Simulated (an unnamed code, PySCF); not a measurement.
System: fluoroethane, C₂H₅F, net charge 0, singlet state. 
Coordinates optimised at B3LYP-D3(BJ)/def2-TZVP (unnamed code):
```xyz
8

C     -1.1844     0.1694     0.1999
C      0.3080     0.1938     0.4228
F      0.9625    -0.3908    -0.6677
H     -1.5420    -0.8555     0.0936
H     -1.6940     0.6258     1.0516
H     -1.4495     0.7268    -0.6992
H      0.5945    -0.3737     1.3112
H      0.6872     1.2141     0.5156
```


Wanted: enthalpy of formation at 298 K (from the atomisation energy, B3LYP-D3(BJ)/def2-TZVP harmonic zero-point and thermal terms from PySCF, and the atoms' enthalpies of formation in the G2/97 table; no spin-orbit terms, and no core term in the frozen-core levels), in kJ/mol. Cores are frozen in the correlated levels unless marked. UHF or UKS for open shells. Spin-orbit coupling is left out. Non-relativistic. The coupled-cluster limit lacks core correlation, which all-electron functionals hold. Basis-set limits of correlation are two-point, X^-3; Hartree-Fock from the larger set (for Q and 5 zeta extrapolated as (X+1)exp(-9√X)).

```
level                                program  enthalpy of formation at 298 K (kJ/mol)  minus last row
----------------------------  --------------  ---------------------------------------  --------------
HF/aug-cc-pVDZ                       unnamed                                    510.3           777.7
HF/cc-pVTZ                           unnamed                                    480.9           748.3
HF/aug-cc-pVQZ                       unnamed                                    476.3           743.7
PBE0/6-31G*                          unnamed                                   -279.1           -11.7
BHLYP/def2-TZVPD                     unnamed                                   -182.6            84.8
HSE06-D4/def2-TZVPD          unnamed + dftd4                                   -278.7           -11.3
B2PLYP-D4/def2-TZVPD         unnamed + dftd4                                   -242.7            24.7
MP2/6-31G                            unnamed                                    142.5           409.9
MP2/CBS(cc-pVQZ,cc-pV5Z)             unnamed                                   -306.8           -39.4
RI-MP2/aug-cc-pVQZ                   unnamed                                   -285.2           -17.8
CCSD/aug-cc-pVTZ                     unnamed                                   -186.4            81.0
CCSD(T)/6-31G                        unnamed                                    144.1           411.5
CCSD(T)/cc-pVDZ                      unnamed                                    -57.9           209.5
CCSD(T)/aug-cc-pVQZ                  unnamed                                   -250.5            16.9
CCSD(T)/CBS(cc-pVQZ,cc-pV5Z)         unnamed                                   -267.4             0.0
```
